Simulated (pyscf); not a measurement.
PySCF, gas phase, ωB97X-D3(BJ)/def2-SVP geometries.

Question: PBE/def2-TZVP puts the barrier of H₂N–Sb(F)–F + HF → F–Sb(F)–F + NH₃ (four-centre exchange; singlet surface; N–Sb, F–H broken, F–Sb, H–N formed) at -0.50 eV and the reaction energy at -0.74 eV, from the separated reactants. What do B3LYP-D3(BJ)/def2-TZVP, PBE0-D3(BJ)/def2-TZVP, ωB97M-D3(BJ)/def2-TZVP give on the same structures?

Answer: B3LYP-D3(BJ): ΔE‡ = -0.37 eV, ΔE = -0.69 eV; PBE0-D3(BJ): ΔE‡ = -0.39 eV, ΔE = -0.61 eV; ωB97M-D3(BJ): ΔE‡ = -0.30 eV, ΔE = -0.66 eV. PBE's barrier lies under all of them, by 0.11 to 0.20 eV. Its reaction energy lies under all of them, by 0.05 to 0.13 eV. On the reactant side the descent ends in a bound adduct, 0.45 eV under the separated species and 0.12 eV under the saddle at ωB97X-D3(BJ)/def2-TZVP. On the product side the descent ends in an adduct with a N–Sb contact, 0.39 eV under the separated species and 0.68 eV under the saddle at ωB97X-D3(BJ)/def2-TZVP. At B3LYP-D3(BJ), PBE0-D3(BJ), ωB97M-D3(BJ) the saddle lies under the separated reactants, which points to a path from their complex (located at ωB97X-D3(BJ) alone). At PBE, too, this geometry lies under the separated reactants; this alone doesn't rule out a barrier from their complex. What is counted as broken (N–Sb) persists as a longer contact in the product adduct; parting that adduct is a step of its own. One saddle was located; it need not be the lowest between these sides. Elements past Kr carry the def2 core potentials, without spin-orbit coupling.
